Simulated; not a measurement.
Input:

Input:
```yaml
crystal:
  periodic: [false, false, false]
  atoms:
    - {symbol: S, position_ang: [0.00303761, -0.00614235, 0.36569188]}
    - {symbol: O, position_ang: [0.01672100, 1.24449272, -0.34505602]}
    - {symbol: O, position_ang: [-0.02279623, -1.23220801, -0.38632774]}
basis:
  gaussian:
    orbitals: def2-TZVP
hamiltonian:
  xc: {name: SVWN5}
relax: {f_tol: 0.003, max_steps: 100}
```

Predict the final energy.

-546.30894 Eh (SVWN5/def2-TZVP). The basis has 99 functions.
